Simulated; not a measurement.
C5H8 can be A, `C1C[C@H]2C[C@@H]12`, or B, `CC=C1CC1`.

Program: an electronic-structure code. Geometries: PBE0-D4/def2-TZVP. ΔE: electronic, gas phase. CBS: MP2 limit from def2 TZ/QZ plus the TZ coupled-cluster correction, frozen cores. DFT in def2-TZVPP. B3LYP here is the variant with VWN-RPA as its local correlation; programs differ in this.

A:

```xyz
13

C    -1.1155   -0.3595   -0.4132
C     0.1840   -0.1050   -1.2246
C     0.9825   -0.1467    0.0711
C     0.4640    0.8821    1.0200
C    -0.2910   -0.3961    0.8662
H    -1.8901    0.4114   -0.4575
H    -1.5667   -1.3209   -0.6604
H     0.4122   -0.9334   -1.8959
H     0.2440    0.8294   -1.7899
H     1.9610   -0.5925    0.1976
H     1.0208    0.9852    1.9440
H     0.0449    1.8107    0.6398
H    -0.4500   -1.0647    1.7028
```

B:

```xyz
13

C    -1.832    0.673   -0.625
C    -0.570   -0.061   -0.932
C     0.417   -0.234   -0.077
C     0.945   -0.002    1.263
C     1.737   -0.778    0.210
H    -2.706    0.027   -0.757
H    -1.832    1.045    0.401
H    -1.967    1.524   -1.300
H    -0.468   -0.478   -1.932
H     0.530   -0.563    2.095
H     1.295    0.992    1.525
H     2.608   -0.295   -0.221
H     1.843   -1.849    0.350
```

(1) Which isomer does CCSD(T)/CBS put lower? Give the gap. (Best estimate.)

(2) Give E(B) − E(A) in kJ/mol with PBE-D4, MP2/def2-TZVPP, B3LYP, PBE0-D4, B3LYP-D4, CCSD(T)/def2-TZVPP, r2SCAN-D4. (An estimate is asked.)

Largest T1 diagnostic: 0.010.

Answers

(1) The calculation gave: A, by 10.5 kJ/mol.

(2) The program gave: PBE-D4 3.7, MP2/def2-TZVPP 20.3, B3LYP -14.4, PBE0-D4 14.8, B3LYP-D4 -10.6, CCSD(T)/def2-TZVPP 11.2, r2SCAN-D4 1.5. The order is the other way round with B3LYP, B3LYP-D4.

From PBE to PBE0 (25 % exact exchange), in def2-TZVPP and without D4, E(B) − E(A) moves by +11.6 kJ/mol. In def2-TZVPP, CCSD(T) changes the Hartree–Fock value by +18.8 kJ/mol (the triples alone add −0.2 kJ/mol) and MP2 changes it by +27.9 kJ/mol.

Wall times of runs on species here (13 atoms): PBE-D4/def2-TZVPP single point (2 runs), 1.7 to 2.8 s each; PBE0-D4/def2-TZVPP single point (2 runs), 1.4 to 4.5 s each; r2SCAN-D4/def2-TZVPP single point (2 runs), 2.2 to 4.9 s each; PBE0-D4/def2-TZVP relaxation (2 runs), 13 to 18 s each; CCSD(T)/def2-TZVPP single point (2 runs), 45 to 60 s each; PBE0-D4/def2-TZVP vibrational analysis, 95 s. They ran on 4 threads of Arm Neoverse V1 or Intel Xeon 6975P-C. The hosts were shared with other jobs. The program was a development build.
